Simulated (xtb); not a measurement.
The cyclobutyl anion, set on purpose to a quintet (four unpaired electrons) at a fixed geometry. This is a highly excited state, not the singlet ground state, and two of its electrons sit in levels above zero energy, held only by the small basis.

The xtb input:
```
$ xtb mol.xyz --gfn 2 --chrg -1 --uhf 4 --json

# file mol.xyz
11

C      0.00517132     1.09925244    -0.34269289
C     -0.00709196    -1.01871233    -0.00830742
C     -1.07652487     0.07011928     0.08516265
C      1.07848492     0.05524076     0.06995662
H      0.01625217     1.98354431     0.36244730
H     -0.01744288    -1.52642944    -0.97846478
H     -0.00686701    -1.79084704     0.77907723
H     -1.49140270     0.13217959     1.11834808
H     -1.94429847    -0.05926635    -0.58796451
H      1.50871792     0.11146630     1.09717884
H      1.93480455    -0.08604828    -0.61533597
```

Task: What total energy does xtb with GFN2-xTB give?

Result: -11.391922 Ha

Task: Predict the partial charges in atom order from GFN2-xTB.

Result: C1 -0.20, C2 -0.05, C3 -0.09, C4 -0.09, H5 -0.03, H6 -0.06, H7 -0.10, H8 -0.11, H9 -0.08, H10 -0.11, H11 -0.08
